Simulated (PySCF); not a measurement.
## SMILES [H]/N=C\OCC, C3H7NO

Geometry:
```csv
atom,x (Å),y (Å),z (Å)
C1,-1.823,0.276,0.045
C2,-0.416,-0.305,0.073
O3,0.540,0.725,-0.140
C4,1.383,0.682,-1.183
N5,1.556,-0.139,-2.108
H6,-2.548,-0.503,0.264
H7,-1.911,1.064,0.787
H8,-2.039,0.697,-0.935
H9,-0.315,-1.094,-0.681
H10,-0.204,-0.739,1.056
H11,2.016,1.565,-1.161
H12,0.955,-0.960,-2.116
```

Level of theory: quadratic response wB97X-D/aug-cc-pVDZ first hyperpolarisability, Taylor convention, gas phase (PySCF 2.14.0). Geometry: GFN2-xTB, dihedral held. The dihedral C1–C2–O3–C4 is held at 240°.

(1) Give β for the processes computed.

(2) Which lowest excitations, dipole and polarisabilities go with it?

## Answers

(1) In au, Taylor convention; the vector part is βᵢ = ⅓ Σⱼ (βᵢⱼⱼ + βⱼᵢⱼ + βⱼⱼᵢ); β∥ is 3/5 of the vector part along the dipole, the dipole points from − to +:
| process | λ (nm) | β vector norm | β∥ | β HRS | depolarisation ratio |
| --- | --- | --- | --- | --- | --- |
| static β(0;0,0) | ∞ | 62.4 | 9.9 | 36.6 | 2.52 |
| second harmonic β(−2ω;ω,ω) | 1907 | 65.2 | 10.8 | 38.2 | 2.52 |
| Pockels β(−ω;ω,0) | 1907 | 63.3 | 10.2 | – | – |
| second harmonic β(−2ω;ω,ω) | 1064 | 72.1 | 13.1 | 42.1 | 2.54 |
| Pockels β(−ω;ω,0) | 1064 | 65.3 | 10.9 | – | – |

(2) S1 6.55 eV (f = 0.006); S2 7.16 eV (f = 0.034); S3 7.21 eV (f = 0.034); dipole 2.84 D; isotropic α 51.4 au static, 51.6 au at 1907 nm, 51.8 au at 1064 nm, 51.9 au at 953.5 nm, 53.1 au at 532 nm.

Time and hardware: the PySCF run behind this (12 atoms in its input) took 24 s (wall time) on one thread of Arm Neoverse V1, with a peak memory of 0.61 GiB. The host was shared, so the time is rough.
